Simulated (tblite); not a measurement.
HLi, charge -1, doublet, at the geometry of the source list (GFN-xTB shapes and energies of metal compounds can be far from the true ones) (a state made from the parent by changing its charge; the spin is typed, not shown lowest); GFN1-xTB run with tblite.

The tblite input:
```
$ tblite run mol.xyz --method gfn1 --charge -1 --spin 1 --grad --json tblite.json --no-restart

# file mol.xyz
2

Li     0.38270000     0.11610000    -0.55960000
H     -0.38270000    -0.11610000     0.55960000
```

The log (banner, timings and long lists left out):

```
xTB calculator
 | screened Coulomb repulsion
 | Coulomb electrostatics
 |  * isotropic Klopman-Ohno-Mataga-Nishimoto electrostatics
 |  * onsite third-order electrostatics
 | DFT-D3(BJ) dispersion correction

halogen bonding energy    0.0000000000000E+00 Eh
repulsion energy          7.1451878857302E-03 Eh
dispersion energy        -8.1812742577222E-05 Eh
number of electrons       3.0000000000000E+00 e
integral cutoff           4.0000000000000E+01 bohr

------------------------------------------------------------
  cycle        total energy    energy error   density error
------------------------------------------------------------
      1     -1.027456017709  -1.0345194E+00   4.8297425E-01
      2     -1.028481491810  -1.0254741E-03   2.7978917E-01
      3     -1.028668816363  -1.8732455E-04   2.2819276E-02
      4     -1.028669041961  -2.2559756E-07   7.3840607E-03
      5     -1.028669302521  -2.6056031E-07   6.0815327E-04
      6     -1.028669304406  -1.8847881E-09   6.6645454E-07
------------------------------------------------------------

electronic energy        -1.0357326795489E+00 Eh
total energy             -1.0286693044058E+00 Eh

Post processing:
 | Mayer-Wiberg bond orders

[Info] Tight-binding results written to 'tblite.txt'
[Info] JSON dump of results written to 'tblite.json'
```
